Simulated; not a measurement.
Input (B3LYP-D3(BJ)/def2-TZVP):

Input:
```yaml
crystal:
  periodic: [false, false, false]
  atoms:
    - {symbol: P, position_ang: [-0.07023712, 0.00692197, 0.01777448]}
    - {symbol: H, position_ang: [0.04480899, 1.54454469, 0.08074098]}
    - {symbol: H, position_ang: [1.29167634, -0.12729666, -0.32687660]}
    - {symbol: H, position_ang: [-0.28292848, -1.52107766, -0.02048154]}
basis:
  gaussian:
    orbitals: def2-TZVP
hamiltonian:
  xc: b3lyp
  dispersion: d3bj
magnetization: {spin_polarized: true, initial_magnetization: 2}
phonons: {temperatures: {t_min: 298.15, t_max: 298.15, t_step: 100}}
```

Output:

```
WARN dft: RAYON_NUM_THREADS=1 ignored (pool sized by the plan → 1); use --threads N
Functional definition: B3LYP
integrals: 0.01 GiB planned
414 factors; their error is unknown
mean field: 0.13 GiB planned
mean field evaluation 1: about -9334.5654 eV, gradient 7.1e0 eV
mean field evaluation 2: about -9334.8659 eV, gradient 3.7e0 eV
mean field evaluation 4: about -9334.9493 eV, gradient 2.2e-1 eV
mean field evaluation 8: about -9334.9538 eV, gradient 6.1e-3 eV
mean field -9334.95383276 eV, -343.0532258948 hartree, gradient 2.9e-5 eV, S^2 2.008785; 0 other end points of the search recorded, 0 dependent functions left out
the calculation of the forces begins
reference -9334.95402412 eV, -343.0532329274 hartree; 10, 8 occupied and 45, 47 virtual orbitals, 414 factors
these checks for a lower state are left out or cut short: stability, starts, cluster_reference, orbital_swaps, neighbouring_geometries, increment
integrals: 0.01 GiB planned
414 factors; their error is unknown
mean field: 0.13 GiB planned
mean field evaluation 16: about -9334.9537 eV, gradient 6.7e-2 eV
mean field -9334.95378685 eV, -343.0532242079 hartree, gradient 7.0e-7 eV, S^2 2.008771; 0 other end points of the search recorded, 0 dependent functions left out
the calculation of the forces begins
reference -9334.95397823 eV, -343.0532312408 hartree; 10, 8 occupied and 45, 47 virtual orbitals, 414 factors
these checks for a lower state are left out or cut short: stability, starts, cluster_reference, orbital_swaps, neighbouring_geometries, increment
integrals: 0.01 GiB planned
414 factors; their error is unknown
mean field: 0.13 GiB planned
mean field -9334.95378587 eV, -343.0532241718 hartree, gradient 7.4e-7 eV, S^2 2.008799; 0 other end points of the search recorded, 0 dependent functions left out
the calculation of the forces begins
reference -9334.95397723 eV, -343.0532312042 hartree; 10, 8 occupied and 45, 47 virtual orbitals, 414 factors
these checks for a lower state are left out or cut short: stability, starts, cluster_reference, orbital_swaps, neighbouring_geometries, increment
integrals: 0.01 GiB planned
414 factors; their error is unknown
mean field: 0.13 GiB planned
mean field evaluation 32: about -9334.9538 eV, gradient 1.1e-6 eV
mean field -9334.95382493 eV, -343.0532256072 hartree, gradient 1.1e-6 eV, S^2 2.008791; 0 other end points of the search recorded, 0 dependent functions left out
the calculation of the forces begins
reference -9334.95401629 eV, -343.0532326397 hartree; 10, 8 occupied and 45, 47 virtual orbitals, 414 factors
these checks for a lower state are left out or cut short: stability, starts, cluster_reference, orbital_swaps, neighbouring_geometries, increment
integrals: 0.01 GiB planned
414 factors; their error is unknown
mean field: 0.13 GiB planned
mean field -9334.95382758 eV, -343.0532257046 hartree, gradient 1.2e-6 eV, S^2 2.008779; 0 other end points of the search recorded, 0 dependent functions left out
the calculation of the forces begins
reference -9334.95401895 eV, -343.0532327374 hartree; 10, 8 occupied and 45, 47 virtual orbitals, 414 factors
these checks for a lower state are left out or cut short: stability, starts, cluster_reference, orbital_swaps, neighbouring_geometries, increment
integrals: 0.01 GiB planned
414 factors; their error is unknown
mean field: 0.13 GiB planned
mean field -9334.95382154 eV, -343.0532254826 hartree, gradient 1.6e-6 eV, S^2 2.008806; 0 other end points of the search recorded, 0 dependent functions left out
the calculation of the forces begins
reference -9334.95401291 eV, -343.0532325153 hartree; 10, 8 occupied and 45, 47 virtual orbitals, 414 factors
these checks for a lower state are left out or cut short: stability, starts, cluster_reference, orbital_swaps, neighbouring_geometries, increment
integrals: 0.01 GiB planned
414 factors; their error is unknown
mean field: 0.13 GiB planned
mean field -9334.95381384 eV, -343.0532251998 hartree, gradient 1.6e-6 eV, S^2 2.008764; 0 other end points of the search recorded, 0 dependent functions left out
the calculation of the forces begins
reference -9334.95400521 eV, -343.0532322324 hartree; 10, 8 occupied and 45, 47 virtual orbitals, 414 factors
these checks for a lower state are left out or cut short: stability, starts, cluster_reference, orbital_swaps, neighbouring_geometries, increment
integrals: 0.01 GiB planned
414 factors; their error is unknown
mean field: 0.13 GiB planned
mean field -9334.95380856 eV, -343.0532250056 hartree, gradient 2.3e-6 eV, S^2 2.008796; 0 other end points of the search recorded, 0 dependent functions left out
the calculation of the forces begins
reference -9334.95399993 eV, -343.0532320383 hartree; 10, 8 occupied and 45, 47 virtual orbitals, 414 factors
these checks for a lower state are left out or cut short: stability, starts, cluster_reference, orbital_swaps, neighbouring_geometries, increment
integrals: 0.01 GiB planned
414 factors; their error is unknown
mean field: 0.13 GiB planned
mean field evaluation 64: about -9334.9538 eV, gradient 1.2e-6 eV
mean field -9334.95380534 eV, -343.0532248872 hartree, gradient 1.2e-6 eV, S^2 2.008774; 0 other end points of the search recorded, 0 dependent functions left out
the calculation of the forces begins
reference -9334.95399671 eV, -343.0532319199 hartree; 10, 8 occupied and 45, 47 virtual orbitals, 414 factors
Total energy: -9335.01754152 eV, -343.0555671486 hartree
Atom 0 at    -0.070237     0.006922     0.017774 Å, force     0.000424    -0.000042    -0.000107 eV/Å
Atom 1 at     0.044809     1.544545     0.080741 Å, force    -0.000172     0.000027     0.000044 eV/Å
Atom 2 at     1.291676    -0.127297    -0.326877 Å, force    -0.000078     0.000008     0.000020 eV/Å
Atom 3 at    -0.282928    -1.521078    -0.020482 Å, force    -0.000174     0.000007     0.000043 eV/Å
Dipole moment:     0.065840    -0.006489    -0.016662 e Å
Vibrations: 868.38 906.28 1156.84 1264.09 1727.17 2430.59 cm⁻¹, zero-point energy 0.517842 eV
```
